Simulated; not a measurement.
A set of cells, compared by their volume per atom.

Cell A: GaN (wurtzite, P6₃mc), 4 atoms in the cell, k-point mesh 12×12×8 on the run's own vectors.
```xyz
4
Lattice="3.2184 0.0000 0.0000 -1.6092 2.7872 0.0000 0.0000 0.0000 5.2432" Properties=species:S:1:pos:R:3 pbc="T T T"
Ga     1.6092     0.9291     2.6170
Ga     0.0000     1.8581     5.2386
N      1.6092     0.9291     4.5923
N      0.0000     1.8581     1.9707
```

Cell B: GaN (Pm-3n), 12 atoms in the cell; this is a structure built by hand that this text hasn't matched to a measured one, k-point mesh 6×6×6 on the run's own vectors.
```xyz
12
Lattice="5.5715 0.0000 0.0000 0.0000 5.5715 0.0000 0.0000 0.0000 5.5715" Properties=species:S:1:pos:R:3 pbc="T T T"
Ga     1.3929     0.0000     2.7858
Ga     2.7858     1.3929     0.0000
Ga     2.7858     4.1786     0.0000
Ga     4.1786     0.0000     2.7858
Ga     0.0000     2.7858     4.1786
Ga     0.0000     2.7858     1.3929
N      1.3929     2.7858     0.0000
N      0.0000     1.3929     2.7858
N      0.0000     4.1786     2.7858
N      4.1786     2.7858     0.0000
N      2.7858     0.0000     4.1786
N      2.7858     0.0000     1.3929
```

Computed with an electronic-structure code (plane waves, PAW), the program's default PAW set. Each column's cells are at rest at that level. No structure search was made; lower ones may exist. The meshes named are those of the closing points.

Values (Å³):

| cell | PBE | r2SCAN (own geometry) |
|---|---|---|
| A | 11.76 | 11.37 |
| B | 14.41 | 13.93 |

With PBE the value of B exceeds that of A by 2.65 Å³. With r2SCAN (own geometry) the value of B exceeds that of A by 2.56 Å³.

The program is an electronic-structure code.
